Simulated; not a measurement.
**fcc Pt**

These are PBE (PAW) values and carry that method's errors.

Run with plane-wave cutoff 500 eV, 8×20×1 k mesh (along the axes of the cell as run), Fermi–Dirac smearing 0.1 eV, scalar-relativistic PAW data made under PBE.

Cell: relaxed at this level.

| Quantity | Value |
|---|---|
| surface energy of the (211) face | 1.69 J/m² |
| work function of the (211) face | 5.55 eV |

The slab of 24 atoms is relaxed and unreconstructed.

Spin–orbit coupling is not included.

Computed values are for the static lattice.

Computing time: roughly 4 core-hours.

The program is a code for electronic structure.
